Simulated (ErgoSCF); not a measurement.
# CAM-B3LYP/4-31G run of C4H10O (1-methoxypropane)

What is the energy change on altering one bond length of C4H10O (1-methoxypropane) at CAM-B3LYP/4-31G? 

The results are computed with ErgoSCF 3.8.

4 further runs of the same task are left out: 1 that didn't finish, 3 set aside as unsound or not needed.

## Step 1: The structure to begin with

C4H10O has 15 atoms, charge 0, and is taken as a singlet. As SMILES, `CCCOC`. The shape is that of a PBE0-D4/def2-TZVP optimisation. This is one conformer, not always the lowest.

Bond lengths: C1–C2 1.519 Å, C2–C3 1.511 Å, C3–O4 1.405 Å, O4–C5 1.398 Å, C1–H6 1.094 Å, C1–H7 1.092 Å, C1–H8 1.091 Å, C2–H9 1.095 Å, C2–H10 1.095 Å, C3–H11 1.101 Å, C3–H12 1.103 Å, C5–H13 1.090 Å, C5–H14 1.100 Å, C5–H15 1.100 Å. Some angles: C1–C2–C3 113.1°, C2–C3–O4 109.3°, C3–O4–C5 112.5°, C1–C2–H9 110.3°, C1–C2–H10 110.2°, C3–C2–H9 107.9°, C3–C2–H10 108.5°, C2–C1–H6 111.0°, C2–C1–H7 111.3°, C2–C1–H8 110.8°.

## Step 2: A single-point energy at CAM-B3LYP/4-31G

job.ego

```
set_nthreads("env")
charge = 0
scf.max_number_of_iterations = 100
scf.output_mulliken_pop = 1
basis = "4-31G"
tmpdir = "."
spin_polarization = 0
XC.type = "Turbo"
molecule_inline
C     -3.00542043    -1.39291713    -1.96191366
C     -0.70826935    -2.45683293    -0.60943668
C      1.26365986    -0.47639996    -0.02494438
O      0.23640474     1.32205240     1.63631385
C      1.94244948     3.25448633     2.21513696
H     -2.47157280    -0.53781606    -3.76679108
H     -4.39512502    -2.86841528    -2.35081930
H     -3.91626842     0.06254993    -0.82051908
H      0.18613802    -3.92533911    -1.76065783
H     -1.27858870    -3.35728743     1.16369335
H      2.94400433    -1.35550055     0.83318025
H      1.88670256     0.45806961    -1.78106687
H      1.00042101     4.55896428     3.50241840
H      3.65019498     2.51522547     3.13996893
H      2.52561897     4.29383570     0.51306064
EOF
run "Camb3lyp"
```

Launch:

```
$ ergo job.ego
```

Output:

```text
[...]
INSC SCF_general constructor, number of basis functions: 65
[...]
INSC Energy   1 =       -137.26060656326
[...]
INDE PURIFICATION CONVERGED after 32 iterations
[...]
INDE PURIFICATION CONVERGED after 42 iterations
[...]
INDE PURIFICATION CONVERGED after 25 iterations
[...]
INDE PURIFICATION CONVERGED after 25 iterations
[...]
INDE E(LUMO) - E(HOMO) <=          0.52501154416 =         14.28629197993 eV
[...]
INSC Energy  17 =       -233.21756485015  ( diff      0.000000000001307 )
[...]
RESC CONVERGED after  17 iterations.
RESC FINAL ENERGY:       -233.21756485015
[...]
INSC SCF: dipole_moment_x [atomic units] =       0.53608952
INSC SCF: dipole_moment_y [atomic units] =       0.04342827
INSC SCF: dipole_moment_z [atomic units] =      -0.18413782
[...]
```

Run time: 22 s. Hardware: 1 thread of Intel Xeon Platinum 8488C (Sapphire Rapids), shared host; peak memory 0.26 GiB.

## Step 3: The distorted shape at the same level

job.ego

```
set_nthreads("env")
molecule_inline
C   -3.10815161  -1.21306055  -1.79577839
C   -0.81100053  -2.27697636  -0.44330140
C    1.16092868  -0.29654338   0.14119089
O    0.23640474   1.32205240   1.63631385
C    1.94244948   3.25448633   2.21513696
H   -2.57430398  -0.35795948  -3.60065581
H   -4.49785620  -2.68855871  -2.18468403
H   -4.01899960   0.24240651  -0.65438381
H    0.08340684  -3.74548253  -1.59452256
H   -1.38131988  -3.17743086   1.32982862
H    2.84127315  -1.17564398   0.99931552
H    1.78397138   0.63792619  -1.61493160
H    1.00042101   4.55896428   3.50241840
H    3.65019498   2.51522547   3.13996893
H    2.52561897   4.29383570   0.51306064
EOF
basis = "4-31G"
scf.output_mulliken_pop = 1
scf.max_number_of_iterations = 100
XC.type = "Turbo"
tmpdir = "."
run "Camb3lyp"
```

Launch:

```
$ ergo job.ego
```

Output:

```text
[...]
INSC SCF_general constructor, number of basis functions: 65
[...]
INSC Energy   1 =       -137.43558662676
[...]
INDE PURIFICATION CONVERGED after 32 iterations
[...]
INDE PURIFICATION CONVERGED after 44 iterations
[...]
INDE PURIFICATION CONVERGED after 25 iterations
[...]
INDE PURIFICATION CONVERGED after 25 iterations
[...]
INDE E(LUMO) - E(HOMO) <=          0.56389799976 =         15.34444634822 eV
[...]
INSC Energy  16 =       -233.19294737282  ( diff     -0.000000000001592 )
[...]
RESC CONVERGED after  16 iterations.
RESC FINAL ENERGY:       -233.19294737282
[...]
INSC SCF: dipole_moment_x [atomic units] =       0.49028830
INSC SCF: dipole_moment_y [atomic units] =       0.19457078
INSC SCF: dipole_moment_z [atomic units] =      -0.05999428
[...]
```

It took 21 s on 1 thread of Intel Xeon Platinum 8488C (Sapphire Rapids), shared host; peak memory 0.35 GiB.

## Step 4: Outcome

At CAM-B3LYP/4-31G:

```
                                                         quantity          value
                                        first shape: total energy  -233.21756 Eh
                                       first shape: dipole moment         1.44 D
                                    distorted shape: total energy  -233.19295 Eh
                                   distorted shape: dipole moment         1.35 D
energy change with the C3–O4 bond shortened from 1.405 to 1.264 Å       0.670 eV
```

What this shows: With the C3–O4 bond shortened from 1.405 to 1.264 Å the energy rises by 0.67 eV (15.4 kcal/mol). The first shape isn't relaxed at this level, so the change isn't measured from a minimum. Mulliken charges (first shape) run from -0.54 on O4 to +0.16 on H8; they depend strongly on the basis.
